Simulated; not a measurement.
A set of related cells and their lattice constants.

Cell A: TiNi (Pmma), 4 atoms in the cell; this is a cell whose start was taken from, or built on, an entry of a structure database, and that this text hasn't matched to a measured one; spin state with PBE: no moments, k-point mesh 16×12×10 on the run's own vectors.
```
CELL_PARAMETERS angstrom
      0.00000    -2.79094     0.00000
     -4.22951     0.00000     0.00000
      0.00000     0.00000    -4.60666
ATOMIC_POSITIONS crystal
  Ti 0.50000 0.75000 0.27972
  Ti 0.50000 0.25000 0.72028
  Ni 0.00000 0.75000 0.81555
  Ni 0.00000 0.25000 0.18445
```

Cell B: TiNi (P2₁/m), 4 atoms in the cell; this is a cell whose start was taken from, or built on, an entry of a structure database, and that this text hasn't matched to a measured one; spin state with PBE: no moments, k-point mesh 18×12×10 on the run's own vectors.
```
CELL_PARAMETERS angstrom
      2.93678     0.00000     0.00139
      0.00000     4.02208     0.00000
     -1.28517     0.00000     4.69123
ATOMIC_POSITIONS crystal
  Ti 0.63220 0.75000 0.78632
  Ti 0.36780 0.25000 0.21368
  Ni 0.92381 0.75000 0.33037
  Ni 0.07619 0.25000 0.66963
```

Computed with an electronic-structure code (plane waves, PAW), its PAW set soft_1. Each column's cells are at rest at that level. No structure search was made; lower ones may exist. The meshes named are those of the closing points. Distinct lengths of the conventional cell; for sheets those of the run's cell.

Values (Å):

```
system                  PBE  r2SCAN (own geometry)
------  -------------------  ---------------------
A       4.230, 2.791, 4.607    4.133, 2.814, 4.588
B       2.937, 4.022, 4.864    2.914, 3.990, 4.767
```

The two space groups order their axes differently: the first length of A corresponds to the second of B (4.230 and 4.022 Å with PBE, 4.133 and 3.990 Å with r2SCAN), and the second of A to the first of B.

The program is an electronic-structure code.
